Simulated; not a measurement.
Input (B2GP-PLYP/def2-TZVPD):

Input:
```yaml
crystal:
  periodic: [false, false, false]
  atoms:
    - {symbol: C, position_ang: [0.00313871, 0.00322016, 0.46466816]}
    - {symbol: C, position_ang: [0.00177110, 1.41418985, -0.05949539]}
    - {symbol: H, position_ang: [-0.00580762, 1.46685517, -1.19524775]}
    - {symbol: H, position_ang: [-0.87855294, 1.98317546, 0.26908926]}
    - {symbol: H, position_ang: [0.88819067, 1.98046155, 0.25717418]}
    - {symbol: C, position_ang: [1.22363514, -0.70949310, -0.05303159]}
    - {symbol: H, position_ang: [1.26834455, -0.74770811, -1.18850734]}
    - {symbol: H, position_ang: [2.15786680, -0.22632205, 0.26389091]}
    - {symbol: H, position_ang: [1.27221630, -1.75500801, 0.28046707]}
    - {symbol: C, position_ang: [-1.22641294, -0.70572957, -0.03650824]}
    - {symbol: H, position_ang: [-1.28655024, -0.74378352, -1.17127689]}
    - {symbol: H, position_ang: [-1.27370326, -1.75109721, 0.29763699]}
    - {symbol: H, position_ang: [-2.15479637, -0.21969735, 0.29297591]}
basis:
  gaussian:
    orbitals: def2-TZVPD
hamiltonian:
  xc: {name: B2GP-PLYP}
total_charge: -1
magnetization: {spin_polarized: false}
correlation: {electrons: outside_noble_gas}
```

Output:

```
WARN dft: RAYON_NUM_THREADS=4 ignored (pool sized by the plan → 4); use --threads N
Functional definition: B2GP-PLYP
integrals: 0.49 GiB planned
1624 factors; integrals over basis functions are off by at most 9.6e-4 eV
mean field: 1.38 GiB planned
mean field evaluation 1: about -4278.0060 eV, gradient 3.5e1 eV
mean field evaluation 2: about -4278.0261 eV, gradient 3.5e1 eV
mean field evaluation 4: about -4281.2968 eV, gradient 6.4e0 eV
mean field evaluation 8: about -4281.4081 eV, gradient 2.6e-1 eV
mean field evaluation 16: about -4281.4088 eV, gradient 1.9e-4 eV
mean field -4281.40879288 eV, -157.3388710952 hartree, gradient 1.6e-6 eV, S^2 0.000000; 0 other end points of the search recorded, 0 dependent functions left out
4 core orbitals not correlated
reference -4281.40893749 eV, -157.3388764094 hartree; 13, 13 occupied and 212, 212 virtual orbitals, 1624 factors
second order -22.73840410 eV of doubles, -0.00000000 eV of singles
Total energy: -4289.59476296 eV, -157.6396999471 hartree
```
